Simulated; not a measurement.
`C=NC(C)(O)F` + H–F → `C=NC(C)(F)F` + H₂O  (substitution at a C–O bond)

Isolated molecules relaxed with PBE0-D4/def2-TZVP; ΔE leaves out vibrations. CBS: MP2 limit from def2 TZ/QZ plus the TZ coupled-cluster correction, frozen cores. This one scheme is used for every species. DFT in def2-TZVPP. Each species was taken in one conformer, which may not be the lowest.

Question: Is it downhill or uphill in electronic energy at CCSD(T)/CBS, and by how much? (An estimate is asked.)

Answer: Computed: Nearly level: ΔE = -0.6 kcal/mol.

Question: What do these levels give: r2SCAN-D4, PBE0, CCSD(T)/def2-TZVPP, HF/def2-QZVPP, MP2/def2-QZVPP, SCS-MP2/def2-QZVPP? (An estimate is asked.)

Answer: The calculation gave: r2SCAN-D4 -2.2, PBE0 -1.8, CCSD(T)/def2-TZVPP -0.7, HF/def2-QZVPP -3.8, MP2/def2-QZVPP 0.3, SCS-MP2/def2-QZVPP -0.5 kcal/mol.

Largest T1 diagnostic among the species: 0.012.

In def2-TZVPP, CCSD(T) changes the Hartree–Fock value by +3.0 kcal/mol (the triples alone add +0.4 kcal/mol) and MP2 changes it by +4.0 kcal/mol. The D4 term adds +0.8 kcal/mol with B3LYP and +0.5 kcal/mol with PBE0; it sums over pairs of atoms, weighted by their polarisabilities, and B3LYP, whose exchange is more repulsive, gets the larger term.

B3LYP here is the variant with VWN-RPA as its local correlation; programs differ in this.

Wall-clock times of runs on species here (2 to 12 atoms): CCSD(T)/def2-QZVPP single point (2 runs), 0.75 to 1.4 s each on 2 threads; CCSD(T)/def2-TZVPP single point (4 runs), 0.25 s to 2.7 min each on 2 to 4 threads. The processor was Intel Xeon Platinum 8259CL (where recorded). Some hosts were shared, so the times are rough. The program was a development build.
